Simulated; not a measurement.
A made-up structure of C3H4N (charge +1), closed shell:

```json
{"atom": "C1", "x (Å)": "0.6082", "y (Å)": "1.4834", "z (Å)": "-1.2130"}
{"atom": "N2", "x (Å)": "0.1072", "y (Å)": "0.7779", "z (Å)": "-0.4748"}
{"atom": "C3", "x (Å)": "-0.5389", "y (Å)": "-0.0397", "z (Å)": "0.4305"}
{"atom": "C4", "x (Å)": "-0.0706", "y (Å)": "-1.2547", "z (Å)": "0.6878"}
{"atom": "H5", "x (Å)": "0.3278", "y (Å)": "-0.3230", "z (Å)": "0.9990"}
{"atom": "H6", "x (Å)": "-1.4184", "y (Å)": "0.4149", "z (Å)": "0.8707"}
{"atom": "H7", "x (Å)": "0.8181", "y (Å)": "-1.6499", "z (Å)": "0.2107"}
{"atom": "H8", "x (Å)": "-0.5928", "y (Å)": "-1.8797", "z (Å)": "1.4014"}
```

It is relaxed with PBE-D4/def2-SVP and then PBE0-D4/def2-TZVP. Atoms count as bonded within 1.22 times the sum of their covalent radii (H–H: 0.88 Å). The end point is not checked to be a true minimum.

Task: Does its bonding change? (Judge from chemistry; the calculation decides.)

Result: Computed: Yes. Formed: none; broken: C3–H5.

Where it ends: The first stage lowers the energy by 2.52 eV in 19 steps. It ends as C₃H₄N ([C][N][CH][CH3]), total charge +1:
```xyz
8
angstrom
C 0.3308 1.4073 -1.6172
N -0.0406 0.7838 -0.6615
C -0.4642 0.1299 0.3805
C 0.1095 -1.1022 0.8357
H 0.3887 -0.9581 1.8972
H -1.3076 0.5801 0.9128
H 0.9369 -1.4747 0.2388
H -0.7127 -1.8366 0.9260
```

Labels in which every atom is bracketed show which atoms are joined, not bond orders.

For scale, one of the runs: PBE0-D4/def2-TZVP relaxation, 148 basis functions, launched by `dft run in.yaml --threads 2 --pin off --events-out ev --progress --plain --max-ram 4352MiB`. Hardware: 2 CPU threads of an Arm Neoverse V2, shared host. Wall time about 17 s.
